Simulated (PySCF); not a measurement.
Spectrum to structure. The calculation used TDDFT CAM-B3LYP/def2-SVPD, vertical, gas phase, core orbitals frozen in the response (PySCF 2.14.0, density-fitted response routines). Geometries: PBE0-D3(BJ)/def2-SVP, one conformer each.

```
state  E (eV)       f  main configurations (H = HOMO, L = LUMO)
   S1    1.84  0.0000                                H→L (100%)
   S2    5.67   0.145                  H-1→L (82%), H→L+3 (15%)
   S3    6.07  0.0056                               H→L+1 (89%)
   S4    7.17  0.0080                               H→L+2 (87%)
   S5    7.50  0.0000                  H-2→L (65%), H→L+7 (28%)
   S6    8.20   0.049                             H-1→L+1 (97%)
   S7    8.26  0.0000                  H→L+7 (62%), H-2→L (29%)
   S8    8.27   0.972                  H→L+3 (71%), H-1→L (12%)
   S9    8.45   0.050                               H→L+4 (94%)
  S10    8.55  0.0000                             H-1→L+3 (92%)
```

Question: Which candidate is it?
A. `C=C/C=C/C`
B. `C[CH2][AlH2]`
C. `C=C=C=O`

Answer: C. Its S1, at 1.84 eV, is the lowest among the candidates; the nearest of the others has S1 at 4.96 eV. S1 is HOMO→LUMO (100%). Löwdin shares by element: HOMO carbon 70%, oxygen 24%; LUMO carbon 73%, oxygen 19%. At the same level the other candidates give, for their lowest levels:
- `C[CH2][AlH2]`: 4.96 eV (f 0.002); 5.50 eV (f 0.000); 6.84 eV (f 0.041); 7.70 eV (f 0.001); 7.82 eV (f 0.012); T1 4.64 eV; HOMO -8.93, LUMO -0.38 eV
- `C=C/C=C/C`: 5.79 eV (f 0.832); 6.54 eV (f 0.002); 6.66 eV (f 0.001); 6.94 eV (f 0.015); 7.21 eV (f 0.001); T1 3.14 eV; HOMO -7.69, LUMO 0.43 eV
Triplets come from the Tamm–Dancoff approximation.

Cost: 3 timed runs behind this (TDDFT CAM-B3LYP/def2-SVPD; inputs of 6 to 13 atoms) took 13 to 56 s of wall time each, on one thread (processor not recorded).
